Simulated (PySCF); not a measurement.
Choosing a molecule for a target property.

Each SMILES stands for a single optimised conformer of the isolated species, non-relativistic unless stated; the electronic structure was computed with PySCF and density fitting.

The conformers computed, where there is a choice (atom-mapped SMILES and torsion angles):
- `[CH3:1][O:2][Si@@H:3]([F:4])[C@H:5]1[CH2:6][C@@H:7]1[CH2:8][CH:9]=[O:10]`: C1–O2–Si3–F4 57°, O2–Si3–C5–C6 -25°, C6–C7–C8–C9 -151°, C7–C8–C9–O10 2°
- `[O:1]=[C:2]=[C:3]([CH:4]=[O:5])[C:6]([Cl:7])([Cl:8])[Cl:9]`: C2–C3–C4–O5 0°, C2–C3–C6–Cl7 4°
- `[CH:1]#[C:2][c:3]1[cH:4][cH:5][s:6][c:7]1[S:8](=[O:9])(=[O:10])[Cl:11]`: S6–C7–S8–O9 -143°
- `[O:1]=[CH:2][SiH2:3][CH2:4][SiH2:5][CH2:6][SiH3:7]`: O1–C2–Si3–C4 23°, C2–Si3–C4–Si5 -35°, Si3–C4–Si5–C6 -49°, C4–Si5–C6–Si7 -56°
- `[CH3:1][C:2]1([CH3:3])[CH2:4][C@@:5]1([F:6])[C:7](=[O:8])[F:9]`: C4–C5–C7–O8 27°

(1) Wanted: dipole moment above 2.3 D (PBE0/pcSseg-1) and HOMO energy below -8 eV (PBE0/pcSseg-1), at GFN2-xTB geometries. Which candidate meets both?
A. `F[Si@H](OC)[C@@H]1[C@H](C1)CC=O`
B. `CC1(C)C[C@@]1(F)C(=O)F`
C. `O=C[SiH2]C[SiH2]C[SiH3]`
D. `O=C=C(C=O)C(Cl)(Cl)Cl`
E. `C#Cc1ccsc1S(=O)(=O)Cl`

(2) Wanted: smallest rotational constant between 1 GHz and 10 GHz (GFN2-xTB) and HOMO–LUMO gap above 6 eV (PBE0/pcSseg-1), at GFN2-xTB geometries. Which candidate meets both?
A. `F[SiH]` [singlet]
B. `CC1(C)C[C@@]1(F)C(=O)F`
C. `O=C=C(C=O)C(Cl)(Cl)Cl`
D. `CO[Si@@H](F)[C@H]1C[C@@H]1CC=O`

Answers

(1) B. Computed values:
```csv
species,dipole moment,HOMO energy
O=C=C(C=O)C(Cl)(Cl)Cl,1.67 D,-8.23 eV
O=C[SiH2]C[SiH2]C[SiH3],1.95 D,-7.06 eV
F[Si@H](OC)[C@@H]1[C@H](C1)CC=O,2.59 D,-7.46 eV
CC1(C)C[C@@]1(F)C(=O)F,3.40 D,-8.39 eV
C#Cc1ccsc1S(=O)(=O)Cl,5.03 D,-7.64 eV
```

(2) B. Computed values:
```csv
species,smallest rotational constant,HOMO–LUMO gap
CO[Si@@H](F)[C@H]1C[C@@H]1CC=O,0.580 GHz,6.83 eV
O=C=C(C=O)C(Cl)(Cl)Cl,0.697 GHz,5.71 eV
CC1(C)C[C@@]1(F)C(=O)F,1.099 GHz,7.61 eV
F[SiH] [singlet],15.244 GHz,4.35 eV
```

Time and hardware: 6 timed runs behind this (PBE0/pcSseg-1 NMR shielding; inputs of 3 to 21 atoms) took 2 to 99 s of wall time each (median 58 s), on one thread of various Arm Neoverse and Intel Xeon processors (where recorded). Some hosts were shared with other jobs.
